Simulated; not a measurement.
Consider the formal exchange of groups at a C–N bond: `O/C=N/CF` + `OC(O)F` → `OC(O)(F)CF` + `N=CO`.

Isolated molecules relaxed with PBE0-D4/def2-TZVP; ΔE leaves out vibrations. CCSD(T)/CBS is the MP2 limit (def2-TZVPP, def2-QZVPP) plus CCSD(T) − MP2 in def2-TZVPP, frozen cores. This one scheme is used for every species. DFT in def2-TZVPP. Each species was taken in one conformer, which may not be the lowest.

`O/C=N/CF`:

Cartesian coordinates in Å:
```
O 1.416 0.382 1.719
C 0.851 0.135 0.534
N -0.394 0.058 0.391
C -0.964 -0.204 -0.873
F -0.037 -0.360 -1.897
H 0.699 0.474 2.362
H 1.595 0.016 -0.252
H -1.548 -1.128 -0.827
H -1.618 0.626 -1.158
```

`OC(O)F`:

Z-matrix (Å, degrees):
```
C
O 1 1.368
F 1 1.359 2 110.7
O 1 1.380 2 113.2 3 -117.0
H 1 1.095 2 106.9 3 117.6
H 2 0.966 1 107.6 3 63.9
H 4 0.962 1 107.9 2 -60.7
```

`OC(O)(F)CF`:

Cartesian coordinates in Å:
```
O 0.964 1.125 0.107
C 0.401 -0.124 0.164
O 0.394 -0.569 1.444
F 1.165 -0.969 -0.628
C -1.022 -0.164 -0.363
F -1.038 0.415 -1.613
H 0.916 1.434 -0.805
H 1.251 -0.362 1.836
H -1.365 -1.197 -0.442
H -1.668 0.411 0.302
```

`N=CO`:

```xyz
6

N    -0.636    0.819    0.001
C     0.069   -0.198    0.229
O     0.843   -0.750   -0.709
H    -1.157    1.099    0.825
H     0.152   -0.750    1.167
H     0.728   -0.221   -1.512
```

```json
{"level": "LDA (SPW92)", "ΔE (kJ/mol)": "-19.4", "difference from CCSD(T)/CBS": "6.8"}
{"level": "BLYP-D4", "ΔE (kJ/mol)": "-16.5", "difference from CCSD(T)/CBS": "9.7"}
{"level": "r2SCAN-D4", "ΔE (kJ/mol)": "-23.2", "difference from CCSD(T)/CBS": "3.0"}
{"level": "r2SCANh-D4", "ΔE (kJ/mol)": "-23.5", "difference from CCSD(T)/CBS": "2.7"}
{"level": "BHLYP-D4", "ΔE (kJ/mol)": "-21.5", "difference from CCSD(T)/CBS": "4.7"}
{"level": "CAM-B3LYP-D4", "ΔE (kJ/mol)": "-21.6", "difference from CCSD(T)/CBS": "4.6"}
{"level": "PBE-QIDH", "ΔE (kJ/mol)": "-21.8", "difference from CCSD(T)/CBS": "4.4"}
{"level": "r2SCANh", "ΔE (kJ/mol)": "-23.2", "difference from CCSD(T)/CBS": "3.0"}
{"level": "r2SCAN0", "ΔE (kJ/mol)": "-23.5", "difference from CCSD(T)/CBS": "2.7"}
{"level": "RPA@PBE/def2-TZVPP", "ΔE (kJ/mol)": "-24.8", "difference from CCSD(T)/CBS": "1.4"}
{"level": "MP2/def2-SVP", "ΔE (kJ/mol)": "-26.0", "difference from CCSD(T)/CBS": "0.2"}
{"level": "SCS-MP2/def2-TZVPP", "ΔE (kJ/mol)": "-21.7", "difference from CCSD(T)/CBS": "4.5"}
{"level": "CCSD/def2-TZVPP", "ΔE (kJ/mol)": "-24.2", "difference from CCSD(T)/CBS": "2.0"}
{"level": "SCS-MP2/def2-QZVPP", "ΔE (kJ/mol)": "-22.9", "difference from CCSD(T)/CBS": "3.3"}
{"level": "HF/CBS(def2)", "ΔE (kJ/mol)": "-21.0", "difference from CCSD(T)/CBS": "5.2"}
{"level": "CCSD/CBS(def2)", "ΔE (kJ/mol)": "-26.3", "difference from CCSD(T)/CBS": "-0.1"}
{"level": "CCSD(T)/CBS", "ΔE (kJ/mol)": "-26.2", "difference from CCSD(T)/CBS": "0"}
```

Task: What do rigid-rotor, harmonic-oscillator terms from PBE0-D4/def2-TZVP frequencies (298.15 K, 1 bar) make of the CCSD(T)/CBS value? (Best estimate.)

Result: Computed: ΔZPE = -2.8 kJ/mol, ΔH = -28.5 kJ/mol, ΔS = -5 J/(mol·K), ΔG = -27.1 kJ/mol.

Largest T1 diagnostic among the species: 0.014.

Leaving LDA and LC-ωPBE aside and taking each functional with its dispersion term where it has one, the values, not all of them listed here, spread over 9.8 kJ/mol, from ωB97M-V to BLYP-D4. LDA lies −3.9 kJ/mol from PBE without D4. From BLYP to BHLYP (50 % exact exchange), in def2-TZVPP and without D4, ΔE moves by −6.6 kJ/mol.

CCSD(T)/CBS has its own doubt, a few kJ/mol and more with outer-core shells, so smaller differences from it don't rank the levels.

Wall-clock times of runs on species here (6 to 10 atoms): PBE0-D4/def2-TZVPP single point (4 runs), 0.85 to 3.2 s each on 2 to 4 threads; LC-wPBE/def2-TZVPP single point (4 runs), 0.9 to 2.8 s each on 2 to 4 threads; r2SCAN-D4/def2-TZVPP single point (4 runs), 1.4 to 5.5 s each on 2 to 4 threads; wB97M-V/def2-TZVPP single point (4 runs), 3 to 12 s each on 2 to 4 threads; PBE0-D4/def2-TZVP relaxation (4 runs), 8 to 29 s each on 2 to 4 threads; CCSD(T)/def2-QZVPP single point, 9.2 min on 2 threads. They ran on various AMD EPYC and Arm Neoverse processors (where recorded). Some hosts were shared, so the times are rough. The program was a development build.
